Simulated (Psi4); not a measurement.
**CH4O2 (methanediol): M06-2X/cc-pVDZ (sweep point 1)**

Aim: the vertical electron affinity of CH4O2 (methanediol) at M06-2X/cc-pVDZ (sweep point 1), from 2 runs. 

The calculation is run with Psi4 1.11.

### 1 The molecule

CH4O2 has 7 atoms, charge 0, and is taken as a singlet. As SMILES, `OCO`. The coordinates come from a PBE0-D4/def2-TZVP relaxation. This is a higher conformer, about 15 kJ/mol above the lowest found by a separate search.

Bond lengths: O1–C2 1.397 Å, C2–O3 1.397 Å, O1–H4 0.960 Å, C2–H5 1.100 Å, C2–H6 1.090 Å, O3–H7 0.960 Å. Angles: O1–C2–O3 114.1°, O1–C2–H5 110.6°, O1–C2–H6 106.0°, O3–C2–H5 110.6°, O3–C2–H6 106.0°, C2–O1–H4 109.5°, C2–O3–H7 109.5°, H5–C2–H6 109.4°.

### 2 A single-point energy at M06-2X/cc-pVDZ (sweep point 1)

job.py reads:

```python
import psi4

psi4.set_memory('1600 MB')
psi4.set_num_threads(1)
psi4.core.set_output_file('output.dat', False)

molecule = psi4.geometry("""
O     -1.179670    -0.442480    -0.114040
C     -0.056830     0.262760     0.326010
O      1.123360    -0.484850     0.321120
H     -1.170080    -0.494150    -1.073060
H      0.069750     1.188620    -0.253590
H     -0.249370     0.512030     1.369080
H      1.462850    -0.541920    -0.575520
symmetry c1
""")

options = {'basis': 'cc-pVDZ', 'puream': True, 'scf_type': 'pk', 'dft_radial_points': 99, 'dft_spherical_points': 590}
psi4.set_options(options)

e, wfn = psi4.energy('m06-2x', return_wfn=True)
print(f'total energy {e:.8f} hartree = {e * 27.211386:.5f} eV')
```

Run with:

```bash
$ python job.py
```

output.dat:

```text
[...]
  Running in c1 symmetry.
[...]
  Nuclear repulsion =   81.552904967024205
[...]
  Multiplicity = 1
[...]
  Nalpha       = 13
  Nbeta        = 13
[...]
    Number of basis functions: 62
[...]
   @RKS iter   1:  -190.74259450864062   -3.58387e-01   9.20355e-03 ADIIS/DIIS
[...]
   @RKS iter   8:  -190.87588360440046   -5.11631e-09   2.11202e-07 DIIS
[...]
    Orbital Energies [Eh]
    ---------------------
    Doubly Occupied:
       1A    -19.631322     2A    -19.631311     3A    -10.636350
       4A     -1.179686     5A     -1.113299     6A     -0.763138
       7A     -0.598116     8A     -0.597302     9A     -0.532583
      10A     -0.446669    11A     -0.414265    12A     -0.361671
      13A     -0.359703
[...]
  @RKS Final Energy:  -190.87588360440046
   => Energetics <=
    Nuclear Repulsion Energy =             81.5529049670242046
    One-Electron Energy =                -422.7305112896526680
    Two-Electron Energy =                 161.9024927185199374
    DFT Exchange-Correlation Energy =     -11.6007700002919503
    Empirical Dispersion Energy =           0.0000000000000000
    VV10 Nonlocal Energy =                  0.0000000000000000
    Total Energy =                       -190.8758836044004568
[...]
 Multipole Moments:
 ------------------------------------------------------------------------------------
     Multipole            Electronic (a.u.)      Nuclear  (a.u.)        Total (a.u.)
 ------------------------------------------------------------------------------------
 L = 1.  Multiply by 2.5417464519 to convert [e a0] to [Debye]
 Dipole X            :         -0.0314938            0.2207780            0.1892842
 Dipole Y            :         -1.0367236            1.4804944            0.4437708
 Dipole Z            :          0.0652975           -1.0222805           -0.9569830
 Magnitude           :                                                    1.0717171
[...]
```

Standard output:

```text
total energy -190.87588360 hartree = -5193.99735 eV
```

Wall time 26 s (1 thread of Intel Xeon at 2.70GHz, shared host); peak memory 1.1 GiB.

### 3 The doublet anion

run.py reads:

```python
import psi4

psi4.set_memory('1600 MB')
psi4.set_num_threads(1)
psi4.set_output_file('run.log', False)

mol = psi4.geometry("""
-1 2
O     -1.179670    -0.442480    -0.114040
C     -0.056830     0.262760     0.326010
O      1.123360    -0.484850     0.321120
H     -1.170080    -0.494150    -1.073060
H      0.069750     1.188620    -0.253590
H     -0.249370     0.512030     1.369080
H      1.462850    -0.541920    -0.575520
symmetry c1
""")

psi4.set_options({
    'reference': 'uks',
    'puream': True,
    'scf_type': 'pk',
    'dft_radial_points': 99,
    'dft_spherical_points': 590,
    'maxiter': 100,
})

E = psi4.energy('m06-2x/cc-pVDZ')
print(f'total energy {E:.8f} hartree = {E * 27.211386:.5f} eV')
```

Run with:

```bash
$ python run.py
```

run.log:

```text
[...]
  Running in c1 symmetry.
[...]
  Nuclear repulsion =   81.552904967024205
[...]
  Multiplicity = 2
[...]
  Nalpha       = 14
  Nbeta        = 13
[...]
    Number of basis functions: 62
[...]
   @UKS iter   1:  -190.54637655590136   -1.62169e-01   1.07869e-02 ADIIS/DIIS
[...]
   @UKS iter  10:  -190.75533931938944   -5.74907e-08   8.99517e-07 DIIS
[...]
   @S^2 Observed:                7.507864448E-01
[...]
    Orbital Energies [Eh]
    ---------------------
    Alpha Occupied:
       1A    -19.390035     2A    -19.390022     3A    -10.408568
       4A     -0.944089     5A     -0.878067     6A     -0.537145
       7A     -0.369051     8A     -0.364886     9A     -0.307634
      10A     -0.217254    11A     -0.191249    12A     -0.130581
      13A     -0.129470    14A      0.161054
    Alpha Virtual:
      15A      0.309168    16A      0.318753    17A      0.357470
      18A      0.478190    19A      0.514597    20A      0.739563
      21A      0.755523    22A      0.769226    23A      0.848146
      24A      0.872718    25A      0.900756    26A      0.930560
[...]
  @UKS Final Energy:  -190.75533931938944
   => Energetics <=
    Nuclear Repulsion Energy =             81.5529049670242046
    One-Electron Energy =                -428.6361257995386609
    Two-Electron Energy =                 168.0425431075021834
    DFT Exchange-Correlation Energy =     -11.7146615943771444
    Empirical Dispersion Energy =           0.0000000000000000
    VV10 Nonlocal Energy =                  0.0000000000000000
    Total Energy =                       -190.7553393193894351
[...]
 Multipole Moments:
 ------------------------------------------------------------------------------------
     Multipole            Electronic (a.u.)      Nuclear  (a.u.)        Total (a.u.)
 ------------------------------------------------------------------------------------
 L = 1.  Multiply by 2.5417464519 to convert [e a0] to [Debye]
 Dipole X            :         -0.3737329            0.2207780           -0.1529549
 Dipole Y            :         -1.2637728            1.4804944            0.2167216
 Dipole Z            :          1.8499365           -1.0222805            0.8276560
 Magnitude           :                                                    0.8691248
[...]
```

The script printed:

```text
total energy -190.75533932 hartree = -5190.71717 eV
```

It took 32 s on 1 thread of Intel Xeon at 2.70GHz, shared host; peak memory 1.1 GiB.

### 4 Results

At M06-2X/cc-pVDZ (sweep point 1):

| quantity | value |
| --- | --- |
| singlet CH4O2: total energy | -190.87588 Eh |
| singlet CH4O2: dipole moment | 2.72 D |
| singlet CH4O2: HOMO energy | -9.79 eV |
| singlet CH4O2: LUMO energy | 2.13 eV |
| singlet CH4O2: HOMO–LUMO gap | 11.92 eV |
| doublet anion: total energy | -190.75534 Eh |
| doublet anion: HOMO energy (highest over α and β) | 4.38 eV |
| doublet anion: LUMO energy (lowest over α and β) | 6.41 eV |
| doublet anion: ⟨S²⟩ | 0.751 |
| vertical electron affinity (to the doublet anion) | -3.280 eV |

In words: The anion lies 3.28 eV (316 kJ/mol) above the neutral: the electron isn't bound at this level, and such a value depends on the basis. Without diffuse functions anions come out too high. The HOMO (doublet anion) lies at positive energy, 4.38 eV; only total energies tell whether the electron is bound.
